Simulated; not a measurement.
Isomers of C$_{3}$H$_{2}$O, relaxed with PBE0-D4/def2-TZVP; electronic energies, one conformer each and not always the lowest. Functionals use def2-TZVPP; CBS adds triple-zeta CCSD(T) − MP2 to the MP2 limit of def2-TZVPP and def2-QZVPP.

(1) Order them by energy at frozen-core CCSD(T)/CBS, lowest first. (An estimate is asked.)
A. `O=c1cc1`
B. `C=C=C=O`
C. `C1=COC=1`

(2) How do r2SCAN-D4, ωB97M-V, B2PLYP, B3LYP place them (kJ/mol, against `C=C=C=O`)? (An estimate is asked.)

## Answers

(1) B (0.0 kJ/mol), A (28.7 kJ/mol), C (524.0 kJ/mol).

(2) The calculation gave: 
```
    isomer  r2SCAN-D4  ωB97M-V  B2PLYP  B3LYP
`C1=COC=1`      531.2    530.1   539.6  550.2
 `O=c1cc1`       34.7     20.4    39.6   44.1
```

B3LYP here is the variant with VWN-RPA as its local correlation; programs differ in this.

Wall-clock time of a run on species here: CCSD(T)/def2-QZVPP single point, 75 s. It ran on 4 threads of Intel Xeon Platinum 8488C. Shared host; development build.
